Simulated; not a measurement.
A run for the program: R-CCSD(T)/aug-cc-pV(D+d)Z on C2H6 (SMILES CC). Files ending in .json are basis or fitting sets from the Basis Set Exchange.

Input:
```yaml
crystal:
  periodic: [false, false, false]
  atoms:
    - {symbol: C, position_ang: [0.88817016, 0.25643512, 4.16169287]}
    - {symbol: C, position_ang: [-0.55954530, -0.18337834, 3.96614862]}
    - {symbol: H, position_ang: [1.38438993, 0.42601438, 3.20442174]}
    - {symbol: H, position_ang: [1.46259435, -0.49922514, 4.70114855]}
    - {symbol: H, position_ang: [0.94652198, 1.18545301, 4.73216104]}
    - {symbol: H, position_ang: [-1.13515297, 0.57189689, 3.42727194]}
    - {symbol: H, position_ang: [-1.05636159, -0.35273127, 4.92346910]}
    - {symbol: H, position_ang: [-0.61901937, -1.11339829, 3.39726030]}
basis:
  gaussian:
    orbitals: aug-cc-pV_D+d_Z.json
magnetization: {spin_polarized: false}
correlation: {method: ccsd_t, electrons: outside_noble_gas}
scf: {lower_state_search: off}
```

Task: Give the final energy of this run.

Result: -79.5971 hartree (reference determinant -79.2373, T1 diagnostic 0.007).
